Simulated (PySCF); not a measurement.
The PySCF input:
```python
from pyscf import gto, scf

mol = gto.Mole()
mol.atom = '''
    P    -0.00000000   -0.00000000   -0.98493774
    P     0.00000000    0.00000000    0.98493774
'''
mol.basis = '6-31g*'
mol.charge = 1
mol.spin = 1
mol.verbose = 4
mol.build()

mf = scf.ROHF(mol)
mf.kernel()
mf.analyze()
```

**Question.** Estimate the total energy that HF/6-31G* (PySCF) returns for this input.

**Answer.** -681.0303 Eh

**Question.** Give the nuclear repulsion energy at this geometry.

**Answer.** 60.4428 Eh

The total energy belongs to the state on which the SCF converged, with the unpaired electron in a σ orbital and the π orbitals full. It isn't shown to be the lowest. The nuclear repulsion depends only on the nuclear charges and positions.
